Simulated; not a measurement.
Job for the program: R-PBE/def2-TZVPPD on SO2 (SMILES O=S=O) with ghost functions, monomers drawn apart or pushed together. Files ending in .json are basis or fitting sets from the Basis Set Exchange.

Input:
```yaml
crystal:
  periodic: [false, false, false]
  atoms:
    - {symbol: O, position_ang: [-0.17885389, 0.91574267, 3.94338478]}
    - {symbol: S, position_ang: [0.68313023, -0.17452930, 3.55124473]}
    - {symbol: O, position_ang: [0.17178028, -1.51502802, 3.71547978]}
basis:
  gaussian:
    orbitals: def2-TZVPPD.json
    ghost_atoms:
      - {symbol: N, position_ang: [0.01650301, 0.00067770, 0.62235179]}
      - {symbol: H, position_ang: [-0.30499019, -0.92669669, 0.36976459]}
      - {symbol: H, position_ang: [-0.77807602, 0.63016042, 0.63148065]}
      - {symbol: H, position_ang: [0.67795129, 0.32053403, -0.07512107]}
hamiltonian:
  xc: {name: PBE}
scf: {lower_state_search: off}
```

Output:

```
WARN dft: RAYON_NUM_THREADS=2 ignored (pool sized by the plan → 2); use --threads N
Functional definition: PBE
these checks for a lower state are left out or cut short: stability, starts, cluster_reference, orbital_swaps, neighbouring_geometries, increment
integrals: 0.13 GiB planned
1019 factors; their error is unknown
mean field: 0.89 GiB planned
mean field evaluation 1: about -14912.3954 eV, gradient 8.0e1 eV
mean field evaluation 2: about -14844.4458 eV, gradient 2.0e2 eV
mean field evaluation 4: about -14922.7966 eV, gradient 6.4e0 eV
mean field evaluation 8: about -14922.8790 eV, gradient 3.3e-2 eV
mean field evaluation 16: about -14922.8719 eV, gradient 3.2e-6 eV
mean field -14922.87188083 eV, -548.4054265348 hartree, gradient 3.2e-6 eV, S^2 0.000000; 0 other end points of the search recorded, 0 dependent functions left out
reference -14922.87192828 eV, -548.4054282784 hartree; 16, 16 occupied and 203, 203 virtual orbitals, 1019 factors
Total energy: -14922.87192828 eV, -548.4054282784 hartree
Checks for a lower state left out: stability, starts, cluster_reference, orbital_swaps, neighbouring_geometries, increment
```

The run converged.

Cost: very roughly 2.4 core-seconds.
